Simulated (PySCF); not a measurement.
Species: vinyl formate, C3H4O2.
Atom-mapped SMILES: `[CH2:1]=[CH:2][O:3][CH:4]=[O:5]` (hydrogens: H6, H7 on C1; H8 on C2; H9 on C4)

Computed geometry: GFN2-xTB, gas phase.

(1) List the bond lengths, angles and torsions at this level.

## Answers

(1) 
```csv
bond,length (Å)
C1=C2,1.319
C2–O3,1.381
O3–C4,1.328
C4=O5,1.194
C1–H6,1.075
C1–H7,1.073
C2–H8,1.082
C4–H9,1.103
```

A selection of angles:
```csv
angle,degrees
C2–C1–H6,121.4
C2–C1–H7,120.6
H6–C1–H7,118.0
C1–C2–O3,120.9
C1–C2–H8,124.5
O3–C2–H8,114.5
C2–O3–C4,118.5
O3–C4–O5,127.1
O3–C4–H9,108.2
O5–C4–H9,124.7
```

Torsions: C1–C2–O3–C4 180° (antiperiplanar); C2–O3–C4–O5 0° (synperiplanar).

The 5 heavy atoms lie in one plane (0.000 Å rms). The C–O distances run from 1.194 Å (C4=O5, drawn double) to 1.381 Å (C2–O3, drawn single), a spread of 0.187 Å. Of the pairs four or more bonds apart, O5···H8 is among the closest relative to their van der Waals radii: 2.35 Å, 86 % of the sum of Bondi's values. O3 (ester single-bonded oxygen) is bent (angle 118.5°).

Point group: Cs (tolerance 0.08 Å). No frequency check. The numbers are those of one conformer.

Run time: the B3LYP/pcJ-1 indirect spin-spin coupling run behind this (9 atoms in its input) took 20 s of wall time on one thread (processor not recorded).
